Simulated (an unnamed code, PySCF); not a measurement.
Molecule: C$_{7}$H$_{13}$, net charge 0, doublet state. It need not be the lowest isomer of its formula. SMILES: [CH]=CCCC(C)C
Structure (B3LYP-D3(BJ)/def2-TZVP (unnamed code) minimum search):
```
C
H 1 1.0937
H 1 1.0965 2 106.24
C 1 1.5323 2 108.34 3 117.46
H 4 1.0920 1 109.92 2 65.46
H 4 1.0938 5 107.13 1 -119.21
C 4 1.5055 5 109.43 6 -117.35
C 7 1.3040 4 126.27 5 -4.46
H 8 1.0780 7 138.33 4 -179.55
H 7 1.0964 8 118.42 9 -0.74
C 1 1.5333 2 108.94 3 -117.24
H 11 1.0968 1 107.57 2 -66.43
C 11 1.5292 12 107.89 1 -118.94
H 13 1.0919 11 111.33 12 60.04
H 13 1.0919 14 107.99 11 122.40
H 13 1.0937 14 107.75 15 116.05
C 11 1.5294 12 107.99 1 121.57
H 17 1.0905 11 112.20 12 -57.46
H 17 1.0918 18 107.52 11 -122.13
H 17 1.0940 18 107.86 19 -115.85
```
Charge 0, spin multiplicity 2.
Markedly spin-contaminated UHF reference, which strains HF, MP2 and, less, CCSD(T): [CH]=CCCC(C)C.

Property: enthalpy of formation at 298 K (from the atomisation energy, B3LYP-D3(BJ)/def2-TZVP harmonic zero-point and thermal terms from PySCF, and the atoms' enthalpies of formation in the G2/97 table; no spin-orbit terms, and no core term in the frozen-core levels), in kJ/mol. Correlated levels leave the core frozen unless marked. UHF or UKS for open shells. Spin-orbit coupling is left out. No relativistic terms. The coupled-cluster limit lacks core correlation, which all-electron functionals hold. Basis-set limits of correlation are two-point, X^-3; Hartree-Fock from the larger set. The bracket is a focal-point correction in the basis named.

| level | program | enthalpy of formation at 298 K (kJ/mol) |
|---|---|---|
| HF/cc-pVDZ | unnamed code | 2207.3 |

Q: Estimate the value at RI-MP2/CBS(cc-pVTZ,cc-pVQZ)+[CCSD(T)-MP2]/cc-pVTZ as computed with the unnamed code.

A: 193.2 kJ/mol, so HF/cc-pVDZ differs from it by 2014.1 kJ/mol.
